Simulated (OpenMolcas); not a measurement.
# A workflow on C3H4F2 (SMILES C/C(F)=C\F), part 2 of 3

OpenMolcas 26.06.

### 5 An energy scan at SC-NEVPT2(2,2)/ANO-RCC-VDZP (DKH2, RICD fitting, pt2 variant SC-NEVPT2) (run 4)

Contents of step4.inp:

```
>>> COPY $CurrDir/step2.RasOrb $Project.RasOrb
>>> ForEach K in (1, 2, 3, 4, 5, 6, 7, 8, 9)

&gateway
  coord
  $CurrDir/point$K.xyz
  basis
  ANO-RCC-VDZP
  group
  NoSym
  ricd

&seward

&rasscf
  fileorb
  $Project.RasOrb
  spin
  1
  nactel
  2 0 0
  inactive
  19
  ras2
  2
  orblisting
  Nothing

&caspt2
  sc-nevpt2
  frozen
  5
>>> EndDo
```

Run with:

```console
$ export MOLCAS_MEM=1860
$ pymolcas step4.inp > step4.log
```

What it wrote:

```text
--- Start Module: gateway ---

                                              &GATEWAY

                       available to each process: 1.9 GB of memory, 1 thread

++    Symmetry information:
      ---------------------

                    Character Table for C1

                             E
                    a        1  x, y, xy, Rz, z, xz, Ry, yz, Rx, I
--

++    Basis set information:
      ----------------------

      Basis set label: C.ANO-RCC...3S2P1D.

      Electronic valence basis set:
      ------------------
      Associated Effective Charge   6.000000 au
      Associated Actual Charge      6.000000 au
      Nuclear Model: Point charge

      Shell  nPrim  nBasis  Cartesian Spherical Contaminant
         s      14       3        X
         p       9       2        X
         d       4       1                 X

      Basis set label: F.ANO-RCC...3S2P1D.

      Electronic valence basis set:
      ------------------
      Associated Effective Charge   9.000000 au
      Associated Actual Charge      9.000000 au
      Nuclear Model: Point charge

      Shell  nPrim  nBasis  Cartesian Spherical Contaminant
         s      14       3        X
         p       9       2        X
         d       4       1                 X

      Basis set label: C.ANO-RCC...3S2P1D.

      Electronic valence basis set:
      ------------------
      Associated Effective Charge   6.000000 au
      Associated Actual Charge      6.000000 au
      Nuclear Model: Point charge

      Shell  nPrim  nBasis  Cartesian Spherical Contaminant
         s      14       3        X
         p       9       2        X
         d       4       1                 X

      Basis set label: F.ANO-RCC...3S2P1D.

      Electronic valence basis set:
      ------------------
      Associated Effective Charge   9.000000 au
      Associated Actual Charge      9.000000 au
      Nuclear Model: Point charge

      Shell  nPrim  nBasis  Cartesian Spherical Contaminant
         s      14       3        X
         p       9       2        X
         d       4       1                 X

      Basis set label: H.ANO-RCC...2S1P.

      Electronic valence basis set:
      ------------------
      Associated Effective Charge   1.000000 au
      Associated Actual Charge      1.000000 au
      Nuclear Model: Point charge

      Shell  nPrim  nBasis  Cartesian Spherical Contaminant
         s       8       2        X
         p       4       1        X
--

++    Molecular structure info:
      -------------------------

                    ************************************************
                    **** Cartesian Coordinates / bohr, angstrom ****
                    ************************************************

     Center  Label                x              y              z                     x              y              z
        1      C1               0.095624      -1.689992      -1.344495              0.050602      -0.894305      -0.711476
        2      C2               1.129682       0.387573       0.201301              0.597802       0.205095       0.106524
        3      F3               3.408877       0.579390       0.126990              1.803900       0.306600       0.067200
[... 5 lines of this table left out ...]
        9      H9               0.776870       3.513369       2.716527              0.411102       1.859195       1.437524

                    ***************************************
                    *    InterNuclear Distances / bohr    *
                    ***************************************

               1 C1            2 C2            3 F3            4 C4            5 F5            6 H6
    1 C1       0.000000
    2 C2       2.788375        0.000000
    3 F3       4.277032        2.288459        0.000000
    4 C4       4.762976        2.499785        4.087235        0.000000
[... 4 lines of this table left out ...]
    9 H9       6.635583        4.027584        4.716079        2.043926        3.858017        7.094635

               7 H7            8 H8            9 H9
    7 H7       0.000000
    8 H8       3.339117        0.000000
    9 H9       7.812896        7.813630        0.000000

                    *******************************************
                    *    InterNuclear Distances / angstrom    *
                    *******************************************

               1 C1            2 C2            3 F3            4 C4            5 F5            6 H6
    1 C1       0.000000
    2 C2       1.475545        0.000000
    3 F3       2.263308        1.211000        0.000000
    4 C4       2.520458        1.322829        2.162871        0.000000
[... 4 lines of this table left out ...]
    9 H9       3.511399        2.131306        2.495641        1.081599        2.041575        3.754319

               7 H7            8 H8            9 H9
    7 H7       0.000000
    8 H8       1.766985        0.000000
    9 H9       4.134406        4.134795        0.000000

[... 161 lines left out ...]
                                         RASSCF iterations: Energy and convergence statistics
[... 22 lines left out ...]
      conf/sym  11     Coeff  Weight
[... 24 lines left out ...]
      Final state energy(ies):
[... 88 lines left out ...]
      Spin density orbitals for root   1 are written to the SPDORB.1 file
[... 93 lines left out ...]
      Reference energy:        -315.1105643129
[... 16 lines left out ...]
      Total energy:            -315.8688446747
[... 328 lines left out ...]
      Convergence after 11 iterations
[... 16 lines left out ...]
      Natural orbitals and occupation numbers for root  1
[... 23 lines left out ...]
::    RASSCF root number  1 Total energy:   -315.13119313
[... 97 lines left out ...]
 ###    WARNING: User changed nr of frozen orbitals.                         ###
[... 84 lines left out ...]
      Total energy:            -315.8927757216
[... 15 lines left out ...]
      Reference weight:           0.81877
[... 333 lines left out ...]
      Note: transformation to natural orbitals
[... 12 lines left out ...]
      *                                                    Final results                                                     *
[... 20 lines left out ...]
      Von Neumann Entropy (Root   1) =  0.12763
[... 142 lines left out ...]
      Imaginary shift                            0.00
[... 40 lines left out ...]
      Reference weight:           0.81597
[... 27 lines left out ...]
::    SC-NEVPT2 Root  1     Total energy:   -315.88640647
[... 321 lines left out ...]
      printout of CI-coefficients larger than  0.05 for root  1
[... 12 lines left out ...]
++    Final optimization conditions:
[... 46 lines left out ...]
      Dipole Moment (debye):
[... 131 lines left out ...]
 Compute H0 matrices for state    1
[... 29 lines left out ...]
  FINAL SC-NEVPT2 RESULT:
[... 252 lines left out ...]
      Nuclear repulsion energy =  159.21011413
[... 90 lines left out ...]
      energy=    -315.047743
[... 15 lines left out ...]
      RASSCF energy for state  1                   -315.04774315
[... 98 lines left out ...]
      Natural orbitals for root   1 are written to the RASORB.1 file
[... 92 lines left out ...]
  FINAL PC-NEVPT2 RESULT:
[... 15 lines left out ...]
      Reference energy:        -315.0477431489
[... 319 lines left out ...]
                                         RASSCF iterations: Energy and convergence statistics
[... 22 lines left out ...]
      conf/sym  11     Coeff  Weight
[... 24 lines left out ...]
      Final state energy(ies):
[... 89 lines left out ...]
      Spin density orbitals for root   1 are written to the SPDORB.1 file
[... 93 lines left out ...]
      Reference energy:        -315.0069763892
[... 16 lines left out ...]
      Total energy:            -315.7504916736
[... 326 lines left out ...]
      Convergence after 13 iterations
[... 16 lines left out ...]
      Natural orbitals and occupation numbers for root  1
[... 23 lines left out ...]
::    RASSCF root number  1 Total energy:   -314.98448061
[... 98 lines left out ...]
 ###    WARNING: User changed nr of frozen orbitals.                         ###
[... 84 lines left out ...]
      Total energy:            -315.7146001797
[... 15 lines left out ...]
      Reference weight:           0.81881
[... 332 lines left out ...]
      Note: transformation to natural orbitals
[... 12 lines left out ...]
      *                                                    Final results                                                     *
[... 20 lines left out ...]
      Von Neumann Entropy (Root   1) =  0.97992
[... 143 lines left out ...]
      Imaginary shift                            0.00
[... 40 lines left out ...]
      Reference weight:           0.82034
[... 27 lines left out ...]
::    SC-NEVPT2 Root  1     Total energy:   -315.69980750
[... 321 lines left out ...]
      printout of CI-coefficients larger than  0.05 for root  1
[... 12 lines left out ...]
++    Final optimization conditions:
[... 46 lines left out ...]
      Dipole Moment (debye):
[... 11 lines left out ...]
      LoProp population analysis for root number:  1
      -----------------------------------------------

++    LoProp analysis:
      ----------------

++    Static properties:
      ------------------

      LoProp Charges per center

                   C1       C2       F3       C4       F5       H6       H7       H8       H9
      Nuclear      6.0000   6.0000   9.0000   6.0000   9.0000   1.0000   1.0000   1.0000   1.0000
      Electronic  -6.2793  -6.0264  -9.0008  -5.8422  -9.3149  -0.8777  -0.8888  -0.8888  -0.8811

      Total       -0.2793  -0.0264  -0.0008   0.1578  -0.3149   0.1223   0.1112   0.1112   0.1189
--

      Natural Bond Order analysis for root number:  1

++    Natural Bond Order analysis
      ---------------------------
      Based on LoProp computed density
      -------------------------------------------------------------------------------------
      Atom A       Atom B       Bond Order
        C2           C4             0.782
      -------------------------------------------------------------------------------------
      NBO located      1.564 electrons involved in    1 bonds.
      NBO located      0.997 non-bonded electrons on atom C1
      NBO located      0.999 non-bonded electrons on atom C2
      NBO located      1.008 non-bonded electrons on atom F3
      NBO located      1.000 non-bonded electrons on atom F3
      NBO located      1.000 non-bonded electrons on atom F3
      NBO located      1.002 non-bonded electrons on atom F3
      NBO located      0.999 non-bonded electrons on atom C4
      NBO located      1.000 non-bonded electrons on atom F5
      NBO located      0.960 non-bonded electrons on atom F5
      NBO located      0.979 non-bonded electrons on atom F5
      The remaining   11.097 electrons are to be considered as diffuse
--

--

      Average orbitals are written to the RASORB file
      Natural orbitals for root   1 are written to the RASORB.1 file
      Spin density orbitals for root   1 are written to the SPDORB.1 file

--- Stop Module: rasscf /rc=_RC_ALL_IS_WELL_ ---
--- Module rasscf spent 4 seconds ---

--- Start Module: caspt2 ---

                                              &CASPT2

                       available to each process: 1.9 GB of memory, 1 thread

 ###############################################################################
 ###    WARNING: User changed nr of frozen orbitals.                         ###
 ###############################################################################

++    Wave function specifications:
      -----------------------------

      Number of closed shell electrons          28
      Number of electrons in active shells       2
      Max number of holes in RAS1 space          0
      Max number of electrons in RAS3 space      0
      Number of inactive orbitals               14
      Number of active orbitals                  2
      Number of secondary orbitals              69
      Spin quantum number                      0.0
      State symmetry                             1
      Number of CSFs                             3
      Number of CASSCF root(s) available         1
      NEVPT2 state passed to geometry opt.       1
      A file JOBMIX will be created
      This is a CASSCF or RASSCF reference function
--

++    Orbital specifications:
      -----------------------

      Symmetry species                           1
                                                 a
      Frozen orbitals                            5
      Inactive orbitals                         14
      Active orbitals                            2
      Secondary orbitals                        69
      Deleted orbitals                           0
      Number of basis functions                 90
--

++    NEVPT2 specifications:
      ----------------------

      Type of calculation                        SS-NEVPT2
      Internal contraction for energies          partially and strongly contracted
                                                 (PC-NEVPT2 and SC-NEVPT2)
      Denominator threshold for SC-NEVPT2        1.00E-09
      Fock operator                              state-specific
      0th-order Hamiltonian                      DYALL
      IPEA shift                                 0.00
      Real shift                                 0.00
      Imaginary shift                            0.00
      The input orbitals will be transformed to quasi-canonical
--

--------------------------------------------------------------------------------
 Estimated memory requirements:
  POLY3 :                   250070
  RHS:                      786050
  SIGMA :                   757150
  PRPCTL:                        0
 Available workspace:    232484308

++ NEVPT2 computation for group   1

********************************************************************************
 Multi-State initialization phase begins for group   1
--------------------------------------------------------------------------------
********************************************************************************
 Compute H0 matrices for state    1
--------------------------------------------------------------------------------
--------------------------------------------------------------------------------
 H0 matrices have been computed.

********************************************************************************
  NEVPT2 EQUATION SOLUTION
--------------------------------------------------------------------------------

  Total nr of NEVPT2 parameters:
   Before reduction:      645806
   After  reduction:      633967

 Variance of |WF0>:       2.9492856548
-----------------------------------------------------------------------------------------------------------------------------

  FINAL PC-NEVPT2 RESULT:

      Reference energy:        -314.9747316602
      E2 (Non-variational):      -0.7212583819
      E2 (Variational):          -0.7212583819
      Total energy:            -315.6959900421
      Residual norm:              0.0000000000
      Reference weight:           0.82073

      Contributions to the PC-NEVPT2 correlation energy
      Active & Virtual Only:         -0.0000102408
      One Inactive Excited:          -0.0831452713
      Two Inactive Excited:          -0.6381028697

  FINAL SC-NEVPT2 RESULT:

      Reference energy:        -314.9747316602
      E2 (Non-variational):      -0.7212413816
      E2 (Variational):          -0.7212413816
      Total energy:            -315.6959730419
      Residual norm:              0.0000000000
      Reference weight:           0.82076

      Contributions to the SC-NEVPT2 correlation energy
      Active & Virtual only:         -0.0000102694
      One Inactive Excited:          -0.0831284356
      Two Inactive Excited:          -0.6381026766

   (Skip denominator check etc. with SC-NEVPT2 wavefunction)

   (Skipping property calculation,
    use PROP keyword to activate)
--

  Total SC-NEVPT2 energies:
::    SC-NEVPT2 Root  1     Total energy:   -315.69597304

  A NEW JOBIPH FILE NAMED 'JOBMIX' IS PREPARED.
********************************************************************************
--- Stop Module: caspt2 /rc=_RC_ALL_IS_WELL_ ---
--- Module caspt2 spent 2 seconds ---

>>> END FOREACH

.##################.
.# Happy landing! #.
.##################.

    Timing: Wall=126.96 User=116.28 System=9.67
```

Wall time 2.1 min (1 thread of AMD EPYC 7R43 (Zen 3), shared host); peak memory 0.083 GiB.

The scan, from its lowest point:

```
F3–C2 (Å)  energy (kJ/mol)
    1.211             62.5
    1.346              0.0
    1.480             16.3
    1.682             99.0
    1.951            231.4
    2.288            373.2
    2.691            468.0
    3.230            506.3
    4.037            516.3
```

(Continued in part 3 of 3.)
